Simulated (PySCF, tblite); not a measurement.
# H₁₃N₄O−, an ion with solvent molecules: NMR shifts, interaction energy, spin-spin couplings and core binding energies, part 3 of 4

tblite 0.8.0 and PySCF 2.14.0. Atoms count from 0, parts from 1. The steps go on from the part before.

## (6) Interaction energy: PBE0-D3(BJ)/def2-SVPD

Job settings and geometry (Å):

```
{"job": {"kind": "inter", "xc": "PBE0", "basis": "def2-SVPD", "disp": "d3bj"}, "charge": -1, "multiplicity": 1, "parts": [{"atoms": "0-1", "charge": -1, "multiplicity": 1}, {"atoms": "2-5", "charge": 0, "multiplicity": 1}, {"atoms": "6-9", "charge": 0, "multiplicity": 1}, {"atoms": "10-13", "charge": 0, "multiplicity": 1}, {"atoms": "14-17", "charge": 0, "multiplicity": 1}]}
O     -1.083430    -0.148000    -1.288485
H     -1.933715     0.227729    -1.049359
N     -0.043728    -2.232739     0.410847
H     -0.529008    -1.520055    -0.175864
H      0.576425    -1.684689     1.004502
H      0.569243    -2.731744    -0.230516
N     -0.974364    -2.360636    -3.090622
H     -1.112083    -1.536792    -2.460958
H     -1.053887    -3.175898    -2.486436
H      0.004353    -2.323084    -3.367276
N      0.174272     0.950908    -3.616885
H     -0.337493     0.635927    -2.761372
H     -0.051943     0.256952    -4.326989
H      1.160469     0.814659    -3.406078
N      1.306385     0.855789    -0.094579
H      1.491177     1.750726    -0.542250
H      1.984456     0.209056    -0.492240
H      0.380547     0.541224    -0.467369
```

With the program's defaults for keys left out, this is: PBE0-D3(BJ)/def2-SVPD interaction energy, counterpoise and uncorrected, gas phase.

What it wrote:

```text
part 1, own basis, geometry of the cluster
coarse grid: 1712 points
cycle   1  E = -75.4322218994  dE =  2.209e-02  |g| = 9.576e-01  |ddm| = 1.084e+00
cycle   2  E = -73.7713895062  dE =  1.661e+00  |g| = 2.627e+00  |ddm| = 2.729e+00
cycle   3  E = -75.6435551892  dE = -1.872e+00  |g| = 9.863e-02  |ddm| = 2.337e+00
cycle   4  E = -75.6469139209  dE = -3.359e-03  |g| = 2.167e-02  |ddm| = 1.343e-01
cycle   5  E = -75.6470063530  dE = -9.243e-05  |g| = 5.403e-03  |ddm| = 1.588e-02
cycle   6  E = -75.6470115863  dE = -5.233e-06  |g| = 1.548e-03  |ddm| = 2.306e-03
final grid: 16584 points
cycle   7  E = -75.6623622990  dE =  6.312e-06  |g| = 8.556e-03  |ddm| = 1.098e-02
cycle   8  E = -75.6623063467  dE =  5.595e-05  |g| = 1.862e-02  |ddm| = 1.664e-02
cycle   9  E = -75.6623772138  dE = -7.087e-05  |g| = 1.017e-04  |ddm| = 1.124e-02
cycle  10  E = -75.6623772165  dE = -2.651e-09  |g| = 2.856e-05  |ddm| = 1.132e-04
cycle  11  E = -75.6623772167  dE = -2.069e-10  |g| = 2.416e-06  |ddm| = 2.492e-05
converged SCF energy = -75.6623772167

part 2, own basis, geometry of the cluster
coarse grid: 2928 points
cycle   1  E = -56.4244784591  dE = -1.177e-01  |g| = 3.363e-01  |ddm| = 1.764e+00
cycle   2  E = -56.4030133150  dE =  2.147e-02  |g| = 4.619e-01  |ddm| = 1.055e+00
cycle   3  E = -56.4509695335  dE = -4.796e-02  |g| = 1.652e-02  |ddm| = 5.159e-01
cycle   4  E = -56.4510287570  dE = -5.922e-05  |g| = 2.121e-03  |ddm| = 1.344e-02
cycle   5  E = -56.4510296926  dE = -9.357e-07  |g| = 2.866e-04  |ddm| = 4.219e-03
final grid: 27112 points
cycle   6  E = -56.4527764959  dE = -4.349e-06  |g| = 5.289e-03  |ddm| = 1.280e-02
cycle   7  E = -56.4527711080  dE =  5.388e-06  |g| = 7.309e-03  |ddm| = 1.280e-02
cycle   8  E = -56.4527826378  dE = -1.153e-05  |g| = 9.377e-05  |ddm| = 7.598e-03
cycle   9  E = -56.4527826398  dE = -2.034e-09  |g| = 2.207e-05  |ddm| = 1.357e-04
cycle  10  E = -56.4527826400  dE = -1.334e-10  |g| = 1.527e-06  |ddm| = 2.565e-05
converged SCF energy = -56.4527826400

part 3, own basis, geometry of the cluster
coarse grid: 2928 points
cycle   1  E = -56.4247085150  dE = -1.195e-01  |g| = 3.359e-01  |ddm| = 1.765e+00
cycle   2  E = -56.4032622425  dE =  2.145e-02  |g| = 4.615e-01  |ddm| = 1.061e+00
cycle   3  E = -56.4511355503  dE = -4.787e-02  |g| = 1.650e-02  |ddm| = 5.186e-01
cycle   4  E = -56.4511946261  dE = -5.908e-05  |g| = 2.132e-03  |ddm| = 1.354e-02
cycle   5  E = -56.4511955716  dE = -9.454e-07  |g| = 2.876e-04  |ddm| = 4.293e-03
final grid: 27112 points
cycle   6  E = -56.4527258298  dE = -4.984e-06  |g| = 5.197e-03  |ddm| = 1.231e-02
cycle   7  E = -56.4527206626  dE =  5.167e-06  |g| = 7.169e-03  |ddm| = 1.323e-02
cycle   8  E = -56.4527317562  dE = -1.109e-05  |g| = 9.985e-05  |ddm| = 7.419e-03
cycle   9  E = -56.4527317586  dE = -2.398e-09  |g| = 2.343e-05  |ddm| = 1.891e-04
cycle  10  E = -56.4527317587  dE = -1.517e-10  |g| = 1.526e-06  |ddm| = 2.602e-05
converged SCF energy = -56.4527317587

part 4, own basis, geometry of the cluster
coarse grid: 2928 points
cycle   1  E = -56.4244655438  dE = -1.193e-01  |g| = 3.362e-01  |ddm| = 1.764e+00
cycle   2  E = -56.4030016598  dE =  2.146e-02  |g| = 4.618e-01  |ddm| = 1.059e+00
cycle   3  E = -56.4509360104  dE = -4.793e-02  |g| = 1.654e-02  |ddm| = 5.177e-01
cycle   4  E = -56.4509954354  dE = -5.942e-05  |g| = 2.132e-03  |ddm| = 1.354e-02
cycle   5  E = -56.4509963815  dE = -9.461e-07  |g| = 2.879e-04  |ddm| = 4.296e-03
final grid: 27112 points
cycle   6  E = -56.4527439607  dE = -4.164e-06  |g| = 5.519e-03  |ddm| = 1.242e-02
cycle   7  E = -56.4527380228  dE =  5.938e-06  |g| = 7.648e-03  |ddm| = 1.400e-02
cycle   8  E = -56.4527506546  dE = -1.263e-05  |g| = 7.805e-05  |ddm| = 7.928e-03
cycle   9  E = -56.4527506560  dE = -1.399e-09  |g| = 2.058e-05  |ddm| = 1.638e-04
cycle  10  E = -56.4527506562  dE = -1.130e-10  |g| = 1.375e-06  |ddm| = 2.168e-05
converged SCF energy = -56.4527506562

part 5, own basis, geometry of the cluster
coarse grid: 2928 points
cycle   1  E = -56.4245500402  dE = -1.197e-01  |g| = 3.360e-01  |ddm| = 1.762e+00
cycle   2  E = -56.4030910222  dE =  2.146e-02  |g| = 4.617e-01  |ddm| = 1.052e+00
cycle   3  E = -56.4509923791  dE = -4.790e-02  |g| = 1.652e-02  |ddm| = 5.143e-01
cycle   4  E = -56.4510516050  dE = -5.923e-05  |g| = 2.136e-03  |ddm| = 1.348e-02
cycle   5  E = -56.4510525539  dE = -9.488e-07  |g| = 2.886e-04  |ddm| = 4.255e-03
final grid: 27112 points
cycle   6  E = -56.4527083237  dE = -4.366e-06  |g| = 5.368e-03  |ddm| = 1.562e-02
cycle   7  E = -56.4527027361  dE =  5.588e-06  |g| = 7.431e-03  |ddm| = 1.288e-02
cycle   8  E = -56.4527146590  dE = -1.192e-05  |g| = 8.867e-05  |ddm| = 7.728e-03
cycle   9  E = -56.4527146608  dE = -1.820e-09  |g| = 2.181e-05  |ddm| = 1.239e-04
cycle  10  E = -56.4527146609  dE = -1.310e-10  |g| = 1.422e-06  |ddm| = 2.658e-05
converged SCF energy = -56.4527146609

part 1, own basis, relaxed alone
coarse grid: 1712 points
cycle   1  E = -75.4322298555  dE =  1.937e-02  |g| = 9.571e-01  |ddm| = 1.080e+00
cycle   2  E = -73.7687244392  dE =  1.664e+00  |g| = 2.628e+00  |ddm| = 2.722e+00
cycle   3  E = -75.6435531170  dE = -1.875e+00  |g| = 9.859e-02  |ddm| = 2.329e+00
cycle   4  E = -75.6469064248  dE = -3.353e-03  |g| = 2.163e-02  |ddm| = 1.339e-01
cycle   5  E = -75.6469988507  dE = -9.243e-05  |g| = 5.333e-03  |ddm| = 1.590e-02
cycle   6  E = -75.6470039482  dE = -5.097e-06  |g| = 1.532e-03  |ddm| = 2.276e-03
final grid: 16584 points
cycle   7  E = -75.6623781916  dE =  6.965e-06  |g| = 8.924e-03  |ddm| = 1.174e-02
cycle   8  E = -75.6623170092  dE =  6.118e-05  |g| = 1.945e-02  |ddm| = 1.727e-02
cycle   9  E = -75.6623944055  dE = -7.740e-05  |g| = 1.046e-04  |ddm| = 1.174e-02
cycle  10  E = -75.6623944084  dE = -2.843e-09  |g| = 2.900e-05  |ddm| = 1.116e-04
cycle  11  E = -75.6623944086  dE = -2.157e-10  |g| = 2.650e-06  |ddm| = 2.475e-05
converged SCF energy = -75.6623944086

part 2, own basis, relaxed alone
coarse grid: 2928 points
cycle   1  E = -56.4242225802  dE = -1.020e-01  |g| = 3.438e-01  |ddm| = 1.793e+00
cycle   2  E = -56.4029664667  dE =  2.126e-02  |g| = 4.667e-01  |ddm| = 1.077e+00
cycle   3  E = -56.4515673122  dE = -4.860e-02  |g| = 1.546e-02  |ddm| = 5.258e-01
cycle   4  E = -56.4516190425  dE = -5.173e-05  |g| = 2.162e-03  |ddm| = 1.334e-02
cycle   5  E = -56.4516200095  dE = -9.670e-07  |g| = 3.022e-04  |ddm| = 4.631e-03
final grid: 27112 points
cycle   6  E = -56.4534777482  dE = -3.576e-06  |g| = 5.388e-03  |ddm| = 1.110e-02
cycle   7  E = -56.4534724959  dE =  5.252e-06  |g| = 7.348e-03  |ddm| = 1.352e-02
cycle   8  E = -56.4534840808  dE = -1.158e-05  |g| = 7.030e-05  |ddm| = 7.688e-03
cycle   9  E = -56.4534840820  dE = -1.209e-09  |g| = 1.994e-05  |ddm| = 1.441e-04
cycle  10  E = -56.4534840821  dE = -1.035e-10  |g| = 1.135e-06  |ddm| = 1.960e-05
converged SCF energy = -56.4534840821

part 3, own basis, relaxed alone: E = -56.4534840821 (as before)

part 4, own basis, relaxed alone: E = -56.4534840821 (as before)

part 5, own basis, relaxed alone: E = -56.4534840821 (as before)

cluster
final grid: 125016 points
cycle   1  E = -301.5399527529  dE = -5.452e-02  |g| = 3.108e-01  |ddm| = 6.231e+00
cycle   2  E = -301.5058714694  dE =  3.408e-02  |g| = 5.404e-01  |ddm| = 1.010e+00
cycle   3  E = -301.5629684201  dE = -5.710e-02  |g| = 3.769e-02  |ddm| = 4.558e-01
cycle   4  E = -301.5633064590  dE = -3.380e-04  |g| = 1.642e-02  |ddm| = 1.850e-01
cycle   5  E = -301.5633598424  dE = -5.338e-05  |g| = 4.794e-03  |ddm| = 4.856e-02
cycle   6  E = -301.5633649663  dE = -5.124e-06  |g| = 5.049e-04  |ddm| = 3.254e-02
cycle   7  E = -301.5633650392  dE = -7.285e-08  |g| = 9.337e-05  |ddm| = 2.160e-03
cycle   8  E = -301.5633650411  dE = -1.939e-09  |g| = 3.599e-05  |ddm| = 4.185e-04
cycle   9  E = -301.5633650413  dE = -2.406e-10  |g| = 1.636e-05  |ddm| = 1.941e-04
converged SCF energy = -301.5633650413

part 1 in the basis of the cluster
final grid: 125016 points
cycle   1  E = -75.6640486938  dE = -1.657e-03  |g| = 8.801e-03  |ddm| = 1.041e+00
cycle   2  E = -75.6640158300  dE =  3.286e-05  |g| = 1.719e-02  |ddm| = 8.542e-02
cycle   3  E = -75.6640761198  dE = -6.029e-05  |g| = 1.390e-03  |ddm| = 3.351e-02
cycle   4  E = -75.6640766928  dE = -5.730e-07  |g| = 5.592e-05  |ddm| = 1.132e-02
cycle   5  E = -75.6640766943  dE = -1.537e-09  |g| = 1.690e-05  |ddm| = 6.712e-04
cycle   6  E = -75.6640766944  dE = -9.817e-11  |g| = 3.784e-06  |ddm| = 1.200e-04
converged SCF energy = -75.6640766944

part 2 in the basis of the cluster
final grid: 125016 points
cycle   1  E = -56.4541124686  dE = -1.332e-03  |g| = 3.679e-03  |ddm| = 1.961e+00
cycle   2  E = -56.4541192156  dE = -6.747e-06  |g| = 1.829e-03  |ddm| = 1.711e-01
cycle   3  E = -56.4541195901  dE = -3.745e-07  |g| = 1.408e-03  |ddm| = 1.991e-02
cycle   4  E = -56.4541200229  dE = -4.328e-07  |g| = 7.722e-05  |ddm| = 2.489e-03
cycle   5  E = -56.4541200244  dE = -1.524e-09  |g| = 7.116e-06  |ddm| = 2.794e-04
cycle   6  E = -56.4541200245  dE = -3.246e-11  |g| = 1.572e-06  |ddm| = 5.214e-05
converged SCF energy = -56.4541200245

part 3 in the basis of the cluster
final grid: 125016 points
cycle   1  E = -56.4540722456  dE = -1.343e-03  |g| = 3.680e-03  |ddm| = 1.963e+00
cycle   2  E = -56.4540790723  dE = -6.827e-06  |g| = 1.841e-03  |ddm| = 1.741e-01
cycle   3  E = -56.4540794553  dE = -3.829e-07  |g| = 1.415e-03  |ddm| = 1.991e-02
cycle   4  E = -56.4540798925  dE = -4.372e-07  |g| = 7.424e-05  |ddm| = 2.823e-03
cycle   5  E = -56.4540798939  dE = -1.414e-09  |g| = 7.115e-06  |ddm| = 2.785e-04
cycle   6  E = -56.4540798940  dE = -3.190e-11  |g| = 1.376e-06  |ddm| = 5.071e-05
converged SCF energy = -56.4540798940

part 4 in the basis of the cluster
final grid: 125016 points
cycle   1  E = -56.4540271299  dE = -1.270e-03  |g| = 3.638e-03  |ddm| = 1.959e+00
cycle   2  E = -56.4540336919  dE = -6.562e-06  |g| = 1.886e-03  |ddm| = 1.715e-01
cycle   3  E = -56.4540341225  dE = -4.305e-07  |g| = 1.392e-03  |ddm| = 1.985e-02
cycle   4  E = -56.4540345461  dE = -4.237e-07  |g| = 7.291e-05  |ddm| = 2.716e-03
cycle   5  E = -56.4540345475  dE = -1.376e-09  |g| = 7.213e-06  |ddm| = 2.654e-04
cycle   6  E = -56.4540345475  dE = -3.153e-11  |g| = 1.561e-06  |ddm| = 5.288e-05
converged SCF energy = -56.4540345475

part 5 in the basis of the cluster
final grid: 125016 points
cycle   1  E = -56.4540917064  dE = -1.373e-03  |g| = 3.684e-03  |ddm| = 1.818e+00
cycle   2  E = -56.4540987490  dE = -7.043e-06  |g| = 1.828e-03  |ddm| = 1.570e-01
cycle   3  E = -56.4540991176  dE = -3.687e-07  |g| = 1.427e-03  |ddm| = 1.789e-02
cycle   4  E = -56.4540995621  dE = -4.445e-07  |g| = 7.023e-05  |ddm| = 2.627e-03
cycle   5  E = -56.4540995634  dE = -1.277e-09  |g| = 7.416e-06  |ddm| = 2.108e-04
cycle   6  E = -56.4540995634  dE = -3.172e-11  |g| = 1.387e-06  |ddm| = 4.188e-05
converged SCF energy = -56.4540995634

Interaction energy (kcal/mol)
  counterpoise      -55.988
  uncorrected       -60.401
  dispersion part    -3.933
  deformation         1.866
  binding           -54.122

Decomposition of the uncorrected value (kcal/mol)
  electrostatic     -82.647
  Pauli              75.080
  orbital           -48.900
  dispersion         -3.933

Charge of each part in the cluster: -0.885 -0.028 -0.030 -0.029 -0.028
```

Wall time 36 s (1 thread of Intel Xeon 6975P-C, shared host); peak memory 0.78 GiB.

In short: -55.99 kcal/mol with counterpoise, basis-set superposition error 4.41.

(Part 3 of 4 ends here.)
